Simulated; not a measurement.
**fcc Cu: surface energy of the (211) face by level of theory**

No measured value is used here.

```json
[
 {"level (code)": "LDA", "value (J/m²)": "2.07"},
 {"level (code)": "PBE", "value (J/m²)": "1.52"},
 {"level (code)": "r²SCAN", "value (J/m²)": "1.80"}
]
```

Computed faces are unreconstructed. Each level is taken at its own relaxed cell. The program's density-functional and Hartree–Fock values are scalar-relativistic unless marked +SOC, with PAW data made under PBE.

The program is a quantum-chemistry and plane-wave code.
